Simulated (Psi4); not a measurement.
# C4H5N (3-butenenitrile): wB97X/def2-SVP

What is the energy change on altering one bond length of C4H5N (3-butenenitrile) at wB97X/def2-SVP? 

The results are computed with Psi4 1.11.

3 further runs of the same task are left out: 3 set aside as unsound or not needed.

## (1) Starting point

C4H5N has 10 atoms, charge 0, and is taken as a singlet. SMILES: `C=CCC#N`. The coordinates come from a PBE0-D4/def2-TZVP relaxation. This is one conformer, not always the lowest.

Bond lengths: C1–C2 1.322 Å, C2–C3 1.502 Å, C3–C4 1.453 Å, C4–N5 1.149 Å, C1–H6 1.085 Å, C1–H7 1.083 Å, C2–H8 1.086 Å, C3–H9 1.096 Å, C3–H10 1.096 Å. Some angles: C1–C2–C3 125.6°, C2–C3–C4 113.9°, C3–C4–N5 179.2°, C1–C2–H8 120.3°, C3–C2–H8 114.1°, C2–C1–H6 121.8°, C2–C1–H7 120.8°, C2–C3–H9 110.1°, C2–C3–H10 110.1°, C4–C3–H9 108.3°.

## (2) Energy and gradient at wB97X/def2-SVP

The input, job.inp:

```
memory 1600 MB

molecule {
  C     -1.129800    -0.688300    -0.726400
  C     -0.331500    -0.736700     0.326700
  C      0.719500     0.278700     0.674500
  C      0.811600     1.377200    -0.272100
  N      0.873900     2.238900    -1.029700
  H     -1.078900     0.123300    -1.444900
  H     -1.863000    -1.465500    -0.902800
  H     -0.403000    -1.561200     1.030500
  H      0.524400     0.697000     1.668600
  H      1.702000    -0.202800     0.738800
  units angstrom
  symmetry c1
}

set {
  basis                def2-SVP
  puream               true
  e_convergence        1e-09
  d_convergence        1e-08
  scf_type             pk
  dft_radial_points    99
  dft_spherical_points 590
}

E, wfn = gradient('wb97x', return_wfn=True)
oeprop(wfn, 'QUADRUPOLE', 'MAYER_INDICES', 'WIBERG_LOWDIN_INDICES')
```

The run is started by

```bash
$ psi4 job.inp job.out -n 1
```

job.out:

```text
[...]
  Running in c1 symmetry.
[...]
  Nuclear repulsion =  143.411191678267613
[...]
  Multiplicity = 1
[...]
  Nalpha       = 18
  Nbeta        = 18
[...]
    Number of basis functions: 95
[...]
   @RKS iter   1:  -209.75480342380106   -7.89733e-01   5.93755e-03 DIIS/ADIIS
[...]
   @RKS iter  12:  -209.92752725592396   -8.01492e-12   7.88592e-09 DIIS
[...]
    Orbital Energies [Eh]
    ---------------------
    Doubly Occupied:
       1A    -14.404878     2A    -10.329126     3A    -10.312633
       4A    -10.299801     5A    -10.282198     6A     -1.031387
       7A     -0.953956     8A     -0.859020     9A     -0.713621
      10A     -0.629781    11A     -0.597889    12A     -0.589626
      13A     -0.534165    14A     -0.484565    15A     -0.468396
      16A     -0.442503    17A     -0.441270    18A     -0.383757
[...]
  @RKS Final Energy:  -209.92752725592396
   => Energetics <=
    Nuclear Repulsion Energy =            143.4111916782676133
    One-Electron Energy =                -565.2408620481214712
    Two-Electron Energy =                 232.8914918458292505
    DFT Exchange-Correlation Energy =     -20.9893487318993692
    Empirical Dispersion Energy =           0.0000000000000000
    VV10 Nonlocal Energy =                  0.0000000000000000
    Total Energy =                       -209.9275272559239625
[...]
  -Total Gradient:
     Atom            X                  Y                   Z
    ------   -----------------  -----------------  -----------------
       1        0.001789454843     0.000589979530     0.001796196152
       2       -0.003260672887    -0.001806608238    -0.002374445183
       3        0.000578945978     0.002686513981    -0.001946707744
       4       -0.000361122987     0.003694898379    -0.003904024176
       5       -0.000681184712    -0.010536049157     0.009273624906
       6       -0.000357524981    -0.005345910506     0.004658907868
       7        0.004872329200     0.005106037366     0.001202183941
       8        0.000829105664     0.005382261049    -0.004168368382
       9        0.000740053313    -0.001761907348    -0.004217765107
      10       -0.004149822827     0.001992574472    -0.000323038125
[...]
 Multipole Moments:
 ------------------------------------------------------------------------------------
     Multipole            Electronic (a.u.)      Nuclear  (a.u.)        Total (a.u.)
 ------------------------------------------------------------------------------------
 L = 1.  Multiply by 2.5417464519 to convert [e a0] to [Debye]
 Dipole X            :          1.7768380           -1.8859155           -0.1090775
 Dipole Y            :          3.3763927           -4.4796269           -1.1032342
 Dipole Z            :         -1.0224015            1.9534815            0.9310800
 Magnitude           :                                                    1.4477339
 L = 2.  Multiply by 1.3450342976 to convert [e a0^2] to [Debye ang]
 Quadrupole XX       :       -121.3263654           99.6454892          -21.6808762
 Quadrupole XY       :       -103.8262666          103.0063282           -0.8199384
[...]
```

Run time: 46 s. Hardware: 1 thread of Intel Xeon Platinum 8259CL at 2.50GHz (Skylake/Cascade Lake), shared host; peak memory 0.9 GiB.

## (3) The distorted shape

The input, c4h5n.dat:

```
memory 1600 mb

molecule mol {
  0 1
  C     -1.145071    -0.931794    -0.510838
  C     -0.346771    -0.980194     0.542262
  C      0.704229     0.035206     0.890062
  C      0.796329     1.133706    -0.056538
  N      0.858629     1.995406    -0.814138
  H     -1.078900     0.123300    -1.444900
  H     -1.878271    -1.708994    -0.687238
  H     -0.418271    -1.804694     1.246062
  H      0.509129     0.453506     1.884162
  H      1.686729    -0.446294     0.954362
  symmetry c1
}

set {
  puream true
  e_convergence 1e-09
  d_convergence 1e-08
  scf_type pk
  dft_radial_points 99
  dft_spherical_points 590
}

e_tot, wfn = gradient('wb97x/def2-SVP', return_wfn=True)
oeprop(wfn, 'MAYER_INDICES', 'MULLIKEN_CHARGES', 'LOWDIN_CHARGES', title='WB97X')
```

The run is started by

```bash
$ psi4 -n 1 c4h5n.dat c4h5n.out
```

c4h5n.out, cut to the lines that bear on the results:

```text
[...]
  Running in c1 symmetry.
[...]
  Nuclear repulsion =  142.502457222227804
[...]
  Multiplicity = 1
[...]
  Nalpha       = 18
  Nbeta        = 18
[...]
    Number of basis functions: 95
[...]
   @RKS iter   1:  -209.71529277770239   -8.78448e-01   5.89902e-03 DIIS/ADIIS
[...]
   @RKS iter  12:  -209.88954237207463   -1.20792e-11   7.49189e-09 DIIS
[...]
  @RKS Final Energy:  -209.88954237207463
   => Energetics <=
    Nuclear Repulsion Energy =            142.5024572222278039
    One-Electron Energy =                -563.4646985701747326
    Two-Electron Energy =                 231.9913701441719525
    DFT Exchange-Correlation Energy =     -20.9186711682996638
    Empirical Dispersion Energy =           0.0000000000000000
    VV10 Nonlocal Energy =                  0.0000000000000000
    Total Energy =                       -209.8895423720746294
[...]
 Multipole Moments:
 ------------------------------------------------------------------------------------
     Multipole            Electronic (a.u.)      Nuclear  (a.u.)        Total (a.u.)
 ------------------------------------------------------------------------------------
 L = 1.  Multiply by 2.5417464519 to convert [e a0] to [Debye]
 Dipole X            :          1.7722368           -1.8726748           -0.1004379
 Dipole Y            :          3.1486854           -4.2685055           -1.1198201
 Dipole Z            :         -0.8086866            1.7665786            0.9578919
 Magnitude           :                                                    1.4770382
[...]
  -Total Gradient:
     Atom            X                  Y                   Z
    ------   -----------------  -----------------  -----------------
       1       -0.003374548445    -0.068441120358     0.061839884436
       2       -0.003699469072    -0.008150789263     0.003188598311
       3       -0.000238267502     0.002126164260    -0.002438515875
       4       -0.000636045842     0.003751583117    -0.004303645885
       5       -0.001012809513    -0.010784163906     0.009093776104
       6        0.004360606795     0.072547935738    -0.064492907617
       7        0.006100221800     0.002719526256     0.005051970380
       8        0.001838584692     0.005970106625    -0.003460582039
       9        0.000781846113    -0.001761838585    -0.004201480038
      10       -0.004134217866     0.002012656916    -0.000286274858
[...]
  Mulliken Charges: (a.u.)
[...]
```

Run time: 46 s. Hardware: 1 thread of Intel Xeon Platinum 8259CL at 2.50GHz (Skylake/Cascade Lake), shared host; peak memory 0.9 GiB.

## (4) Results

At wB97X/def2-SVP:

| quantity | value |
| --- | --- |
| first shape: total energy | -209.92753 Eh |
| first shape: dipole moment | 3.68 D |
| first shape: HOMO energy | -10.44 eV |
| first shape: LUMO energy | 2.36 eV |
| first shape: HOMO–LUMO gap | 12.80 eV |
| first shape: largest force on an atom | 0.723 eV/Å |
| distorted shape: total energy | -209.88954 Eh |
| distorted shape: dipole moment | 3.75 D |
| distorted shape: HOMO energy | -10.47 eV |
| distorted shape: LUMO energy | 2.37 eV |
| distorted shape: HOMO–LUMO gap | 12.85 eV |
| distorted shape: largest force on an atom | 4.997 eV/Å |
| energy change with the C1–H6 bond stretched from 1.085 to 1.411 Å | 1.034 eV |

What this shows: With the C1–H6 bond stretched from 1.085 to 1.411 Å the energy rises by 1.03 eV (24 kcal/mol). The first shape isn't relaxed at this level, so the change isn't measured from a minimum. The largest force (first shape) is 0.72 eV/Å: the shape isn't a stationary point for this species at this level.
